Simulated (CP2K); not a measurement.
**PBE0/cc-pVTZ run of CS2 (carbon disulfide)**

What is the vertical singlet–triplet gap of CS2 (carbon disulfide) at PBE0/cc-pVTZ? 

The calculation is run with CP2K 2026.2.

2 further runs of the same task are left out: 1 that didn't finish, 1 set aside as unsound or not needed.

**1. Starting point**

CS2 has 3 atoms, charge 0, and is taken as a singlet. SMILES: `S=C=S`. The shape is that of a PBE0-D4/def2-TZVP optimisation.

Bond lengths: S1–C2 1.548 Å, C2–S3 1.548 Å. Angles: S1–C2–S3 180.0°.

**2. A single-point energy at PBE0/cc-pVTZ**

Contents of molecule.xyz:

```xyz
3

S      1.357000    -0.156000     0.729100
C      0.000000     0.000000     0.000000
S     -1.357000     0.156000    -0.729100
```

Contents of molecule.inp:

```
&GLOBAL
 PROJECT molecule
 RUN_TYPE ENERGY
 PRINT_LEVEL MEDIUM
&END GLOBAL
&FORCE_EVAL
 METHOD QS
 &DFT
  BASIS_SET_FILE_NAME ./cc_pvtz.basis
  POTENTIAL_FILE_NAME POTENTIAL
  CHARGE 0
  MULTIPLICITY 1
  &QS
   METHOD GAPW
   EPS_DEFAULT 1.0E-10
  &END QS
  &MGRID
   CUTOFF 280
   REL_CUTOFF 50
   NGRIDS 4
  &END MGRID
  &POISSON
   PERIODIC NONE
   POISSON_SOLVER MULTIPOLE
  &END POISSON
  &SCF
   SCF_GUESS ATOMIC
   EPS_SCF 1.0E-06
   MAX_SCF 40
   &OT ON
    MINIMIZER DIIS
    PRECONDITIONER FULL_ALL
   &END OT
   &OUTER_SCF
    EPS_SCF 1.0E-06
    MAX_SCF 5
   &END OUTER_SCF
  &END SCF
  &XC
   &XC_FUNCTIONAL
    &HYB_GGA_XC_PBEH
    &END HYB_GGA_XC_PBEH
   &END XC_FUNCTIONAL
   &HF
    FRACTION 0.25
    &SCREENING
     EPS_SCHWARZ 1.0E-10
     SCREEN_ON_INITIAL_P F
    &END SCREENING
    &INTERACTION_POTENTIAL
     POTENTIAL_TYPE COULOMB
    &END INTERACTION_POTENTIAL
    &MEMORY
     MAX_MEMORY 1050
    &END MEMORY
   &END HF
  &END XC
  &PRINT
   &MOMENTS
    PERIODIC F
    REFERENCE COM
    MAX_MOMENT 1
   &END MOMENTS
   &MO_CUBES
    NLUMO 3
    NHOMO -1
    WRITE_CUBE F
   &END MO_CUBES
   &LOWDIN ON
   &END LOWDIN
   &HIRSHFELD OFF
   &END HIRSHFELD
   &MO_MOLDEN ON
    NDIGITS 8
    NLUMO 3
   &END MO_MOLDEN
  &END PRINT
 &END DFT
 &SUBSYS
  &CELL
   ABC [angstrom] 9.7 7.3 8.5
   PERIODIC NONE
  &END CELL
  &TOPOLOGY
   COORD_FILE_NAME molecule.xyz
   COORD_FILE_FORMAT XYZ
   &CENTER_COORDINATES
   &END CENTER_COORDINATES
  &END TOPOLOGY
  &KIND S
   BASIS_SET cc-pVTZ
   POTENTIAL ALL
   LEBEDEV_GRID 194
   RADIAL_GRID 100
  &END KIND
  &KIND C
   BASIS_SET cc-pVTZ
   POTENTIAL ALL
   LEBEDEV_GRID 194
   RADIAL_GRID 100
  &END KIND
 &END SUBSYS
&END FORCE_EVAL
```

Command:

```bash
$ OMP_NUM_THREADS=1 cp2k.psmp -i molecule.inp > molecule.out 2>&1
```

Standard output:

```text
CP2K| version string:                                       CP2K version 2026.2
[...]
 GLOBAL| Method name                                                        CP2K
[...]
 GLOBAL| Run type                                                         ENERGY
[...]
 DFT| Spin restricted Kohn-Sham (RKS) calculation                            RKS
 DFT| Multiplicity                                                             1
[...]
 DFT| Charge                                                                   0
[...]
 FUNCTIONAL| HYB_GGA_XC_PBEH:
[...]
 QS| Method:                                                                GAPW
[...]
 QS| Density cutoff [a.u.]:                                                140.0
[...]
 QS| Relative density cutoff [a.u.]:                                        25.0
[...]
                             - Atoms:                                          3
[...]
                             - Spherical basis functions:                     98
[...]
 Number of electrons:                                                         38
[...]
     1 OT DIIS     0.15E+00   31.9     0.38068732      -802.1868803593 -8.02E+02
[...]
     7 OT DIIS     0.15E+00    0.8     0.00000027      -834.2124056980 -4.74E-11
  *** SCF run converged in     7 steps ***
[...]
  Overlap energy of the core charge distribution:               0.00000548590364
  Self energy of the core charge distribution:               -372.99973087673129
  Core Hamiltonian energy:                                   -464.12656168272565
  Hartree energy:                                              62.31695282249840
  Exchange-correlation energy:                                 -6.69817247136825
  Hartree-Fock Exchange energy:                               -13.78497662522037
[...]
 WARNING : did not converge in ot_eigensolver
 number of iterations          299  exceeded maximum
 current gradient / target gradient   1.1876569708479246E-004  /    1.0000000000000001E-005
[...]
                     Mulliken Population Analysis
 #  Atom  Element  Kind  Atomic population                           Net charge
       1     S        1         16.008461                             -0.008461
       2     C        2          5.983078                              0.016922
       3     S        1         16.008461                             -0.008461
 # Total charge                             38.000000                  0.000000
[...]
  Dipole moment [Debye]
    X=  0.8988682E-06 Y=  0.1131495E-05 Z=  0.9469511E-06  Total=      0.0000017
[...]
 WARNING : did not converge in ot_eigensolver
 number of iterations          299  exceeded maximum
 current gradient / target gradient   1.1876577180334716E-004  /    1.0000000000000001E-005
[...]
 HOMO - LUMO gap [eV] :    5.909424
 ENERGY| Total FORCE_EVAL ( QS ) energy [hartree]           -834.212405698049224
[...]
```

It took 72 s on 1 thread of Arm Neoverse V2, shared host; peak memory 0.49 GiB.

**3. The triplet at the same level**

Contents of run.inp:

```
&GLOBAL
    PROJECT_NAME run
    RUN_TYPE ENERGY
    PRINT_LEVEL MEDIUM
&END
&FORCE_EVAL
    METHOD Quickstep
    &DFT
        BASIS_SET_FILE_NAME ./cc_pvtz.basis
        POTENTIAL_FILE_NAME POTENTIAL
        MULTIPLICITY 3
        UKS T
        # Quickstep
        &QS
            METHOD GAPW
            EPS_DEFAULT 1.0E-10
        &END
        # plane-wave cutoff in Ry
        &MGRID
            CUTOFF 280
            REL_CUTOFF 50
            NGRIDS 4
        &END
        # cluster boundary conditions
        &POISSON
            PERIODIC NONE
            POISSON_SOLVER MULTIPOLE
        &END
        # SCF settings
        &SCF
            SCF_GUESS ATOMIC
            EPS_SCF 1.0E-06
            MAX_SCF 40
            &OT
                MINIMIZER CG
                PRECONDITIONER FULL_SINGLE_INVERSE
                LINESEARCH 3PNT
            &END
            &OUTER_SCF
                EPS_SCF 1.0E-06
                MAX_SCF 10
            &END
        &END
        # functional
        &XC
            &XC_FUNCTIONAL
                &HYB_GGA_XC_PBEH
                &END
            &END
            # exact exchange
            &HF
                FRACTION 0.25
                &SCREENING
                    EPS_SCHWARZ 1.0E-10
                &END
                &MEMORY
                    MAX_MEMORY 1050
                &END
            &END
        &END
        # extra output
        &PRINT
            &MOMENTS
                PERIODIC F
                REFERENCE COM
                MAX_MOMENT 1
            &END
            &MO_CUBES
                NLUMO 3
                NHOMO -1
                WRITE_CUBE F
            &END
            &LOWDIN ON
            &END
            &HIRSHFELD OFF
            &END
            &MO_MOLDEN ON
                NDIGITS 8
                NLUMO 3
            &END
        &END
    &END
    &SUBSYS
        # vacuum box
        &CELL
            ABC 9.7 7.3 8.5
            PERIODIC NONE
        &END
        &COORD
            SCALED T
            S    0.63989691   0.47863014   0.58577647
            C    0.50000000   0.50000000   0.50000000
            S    0.36010309   0.52136986   0.41422353
        &END
        &KIND S
            BASIS_SET cc-pVTZ
            POTENTIAL ALL
            LEBEDEV_GRID 194
            RADIAL_GRID 100
        &END
        &KIND C
            BASIS_SET cc-pVTZ
            POTENTIAL ALL
            LEBEDEV_GRID 194
            RADIAL_GRID 100
        &END
    &END
&END
```

Command:

```bash
$ OMP_NUM_THREADS=1 cp2k.psmp -i run.inp -o run.out
```

Standard output:

```text
CP2K| version string:                                       CP2K version 2026.2
[...]
 GLOBAL| Method name                                                        CP2K
[...]
 GLOBAL| Run type                                                         ENERGY
[...]
 DFT| Spin unrestricted (spin-polarized) Kohn-Sham calculation               UKS
 DFT| Multiplicity                                                             3
[...]
 DFT| Charge                                                                   0
[...]
 FUNCTIONAL| HYB_GGA_XC_PBEH:
[...]
 QS| Method:                                                                GAPW
[...]
 QS| Density cutoff [a.u.]:                                                140.0
[...]
 QS| Relative density cutoff [a.u.]:                                        25.0
[...]
                             - Atoms:                                          3
[...]
                             - Spherical basis functions:                     98
[...]
 Number of electrons:                                                         20
[...]
     1 OT CG       0.64E-01   32.6     0.47150843      -805.2724306805 -8.05E+02
[...]
    39 OT CG       0.15E-02    1.4     0.00000073      -834.0878634121 -5.23E-12
  *** SCF run converged in    39 steps ***
[...]
  Overlap energy of the core charge distribution:               0.00000548590157
  Self energy of the core charge distribution:               -372.99973087673129
  Core Hamiltonian energy:                                   -463.88416011963830
  Hartree energy:                                              62.25438773571606
  Exchange-correlation energy:                                 -6.73025306338848
  Hartree-Fock Exchange energy:                               -13.80082895514096
[...]
                     Mulliken Population Analysis
 #  Atom  Element  Kind  Atomic population (alpha,beta) Net charge  Spin moment
       1     S        1         8.356497     7.580153     0.063350     0.776345
       2     C        2         3.287003     2.839695    -0.126698     0.447308
       3     S        1         8.356500     7.580152     0.063348     0.776347
 # Total charge and spin       20.000000    18.000000     0.000000     2.000000
[...]
  Dipole moment [Debye]
    X=  0.8974672E-05 Y= -0.5135710E-05 Z=  0.1785324E-05  Total=      0.0000105
[...]
 HOMO - LUMO gap [eV] :    2.553134
 ENERGY| Total FORCE_EVAL ( QS ) energy [hartree]           -834.087863412119759
[...]
```

It took 16 min on 1 thread of Arm Neoverse V2, shared host; peak memory 0.57 GiB.

**4. Summary of results**

Level: PBE0/cc-pVTZ.

```
                                        quantity          value
                           singlet: total energy  -834.21241 Eh
                          singlet: dipole moment         0.00 D
                            singlet: HOMO energy       -7.74 eV
                            singlet: LUMO energy       -1.83 eV
                          singlet: HOMO–LUMO gap        5.91 eV
                           triplet: total energy  -834.08786 Eh
                          triplet: dipole moment         0.00 D
     triplet: HOMO energy (highest over α and β)       -4.35 eV
                                   triplet: ⟨S²⟩          2.009
vertical energy of the triplet above the singlet       3.389 eV
```

What this shows: At this shape the triplet lies 3.39 eV (327 kJ/mol) above the singlet.
